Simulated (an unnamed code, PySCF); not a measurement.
Wanted: the gas-phase enthalpy of formation of C[Si](C)(C)C[SiH3] at 298 K. Reaction (SMILES): C[Si](C)(C)C[SiH3] + C (CH4) + 3 [SiH4] (SiH4) -> 5 C[SiH3]; bond separation energy.

Each molecule is optimised on its own at B3LYP-D3(BJ)/def2-TZVP (unnamed code), one conformer each, not searched for the lowest. Correlated levels leave the core frozen unless marked. Open shells are spin-unrestricted. No spin-orbit coupling. Non-relativistic. CBS marks a two-point X^-3 extrapolation of the correlation energy; Hartree-Fock from the larger set. The bracket is a focal-point correction in the basis named. Thermal terms are rigid-rotor harmonic-oscillator values from B3LYP-D3(BJ) frequencies (unnamed code or PySCF) at 298.15 K and 1 atm. 1 Eh = 627.5095 kcal/mol. PBE is always shown; the other two functionals were drawn at random. The atomisation route leaves out scalar relativity and anharmonic zero-point terms, the atoms' spin-orbit terms, and in the frozen-core level the core correlation. Atomic data: G2/97 table in ASE, which holds older values for B and Si.

Tabulated enthalpies of formation of the partners: C (CH4) -17.8 kcal/mol, ATcT 1.112; C[SiH3] -7.0 kcal/mol, G2/97 table; [SiH4] (SiH4) 8.2 kcal/mol, G2/97 table. G2/97 and CRC values are older and not checked against later work.

| level | computed ΔH of the reaction (kcal/mol) | ΔHf by atomisation and measured atoms (kcal/mol) |
|---|---|---|
| PBE/def2-TZVPD (unnamed code) | 2.4 | -40.2 |
| r2SCAN-D4/def2-TZVPD (unnamed code + dftd4) | 5.6 | -45.3 |
| wB97M-V/def2-TZVPD (unnamed code) | 5.9 | -46.7 |
| RI-MP2/CBS(cc-pV(T+d)Z,cc-pV(Q+d)Z)+[CCSD(T)-MP2]/cc-pV(T+d)Z (unnamed code) | 6.1 | -46.8 |

Derive ΔHf from the reaction at each level, and compare how far the levels part by the two routes.


The partners sum to -41.8 kcal/mol (products minus other reactants), so ΔHf = (-41.8 - ΔH):
- PBE/def2-TZVPD: -44.2
- r2SCAN-D4/def2-TZVPD: -47.4
- wB97M-V/def2-TZVPD: -47.7
- RI-MP2/CBS(cc-pV(T+d)Z,cc-pV(Q+d)Z)+[CCSD(T)-MP2]/cc-pV(T+d)Z: -47.9
All levels span 3.7 kcal/mol by the reaction and 6.6 by atomisation; without PBE they span 0.5 and 1.5. The target has no sound value in the tables used.
